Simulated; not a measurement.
We consider rock-salt EuSe, described by r²SCAN-D4 (plane waves, PAW).

Output (set-up and result lines):

```
Crystal: 2 atoms, lattice volume = 56.685 Å³
Basis set: ecut = 560 eV, 1687 PW (Γ), exchange–correlation on 108×108×108 points (27 copies of the dense FFT grid, shifted against one another)
Bands: 24, of which v1, the nominal top of the filled ones, is band 17 counted from 1 (16 counted from 0)
Symmetry: 48 space group operations
Space group: Fm-3m (ITA 225), of the structure as read, at distance tolerance 3.8e-5 Å
k-points: 145 of 4096
Initial density: superposition of atomic densities (chi_scale 0.1, normalization cell)
Functional: x = r2scan, c = r2scan; τ floored in thin density (d = 2e-4 eV/Å³)
spin=Collinear: Kerker preconditioning applied to the charge; magnetization (m = ρ↑ − ρ↓) channel mixes plain (no charge-response kernel on spin).
SCF 1 converged in 21 iterations: F = -14263.226785 eV  dr2 = 7.14e-11
SCF converged after 21 iterations
Magnetization: 6.9984 μB (19.9992 up, 13.0008 down)
Free energy (F): -14263.226785 eV
Internal energy: -14263.220460 eV  (E = F + TS)
E sigma→0 (E₀):  -14263.223622 eV
Fermi energy:    11.160047 eV
--- Forces (eV/Å), atoms counted from 1 ---
  atom   1  Eu    -0.00000000     0.00000000     0.00000000
  atom   2  Se     0.00000000     0.00000000     0.00000000
--- Stress (GPa, compression-positive) ---
        0.000062      -0.000000      -0.000000
        0.000000       0.000062      -0.000000
        0.000000      -0.000000       0.000062
  P = ⅓ Tr σ = 0.0001 GPa (0.001 kbar)
```

Problem. Write an input file that could have produced this run (the log leaves some choices open).

Solution. One answer among several that fit: 
Input:
```yaml
crystal:
  lattice:
    - [0.0, 3.0489252503, 3.0489252503]
    - [3.0489252503, 0.0, 3.0489252503]
    - [3.0489252503, 3.0489252503, 0.0]
  atoms:
    - { symbol: Eu, position: [0.0, 0.0, 0.0], spin: 7.0 }
    - { symbol: Se, position: [0.5, 0.5, 0.5], spin: 0.0 }
basis:
  ecutwfc: 560
  ecutrho_ratio: 4
  xc_grid: 3
kpoints:
  mp_grid: { grid: [16, 16, 16] }
hamiltonian:
  xc: r2scan
  dispersion: d4
  pseudopotentials: { kind: paw }
scf:
  occupations: { method: fermi_dirac, width: 0.05 }
  convergence: { dr2_threshold: 0.0000000002 }
output:
  forces: true
  stress: true
  eigenvalues: true
magnetization:
  spin_polarized: true
```

The PAW data were made under PBE.

The run is spin-polarised with parallel starting moments, which need not be the measured order.

Note: the magnetic order was assumed, not searched for or taken from measurement. Note: the 4f shell is treated without U or exact exchange, so its levels and filling can be wrong.
